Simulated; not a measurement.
Input:

Input:
```yaml
crystal:
  periodic: [false, false, false]
  atoms:
    - {symbol: C, position_ang: [0.01118773, 0.75889942, -0.01238914]}
    - {symbol: C, position_ang: [1.30488840, 1.02329449, 0.00343307]}
    - {symbol: Cl, position_ang: [-0.63700773, -0.85323169, 0.00417952]}
    - {symbol: H, position_ang: [-0.75905041, 1.51625302, -0.03695357]}
    - {symbol: H, position_ang: [2.05291747, 0.24314247, 0.02802818]}
    - {symbol: H, position_ang: [1.63880765, 2.05237986, -0.00839007]}
basis:
  gaussian:
    orbitals: def2-TZVP
hamiltonian:
  xc: {name: wB97X-V}
relax: {f_tol: 0.003, max_steps: 100}
```

**Question.** What final total energy does it print?

**Answer.** -538.13742 Eh (wB97X-V/def2-TZVP). The basis has 117 functions. The run takes roughly 50 core-seconds.
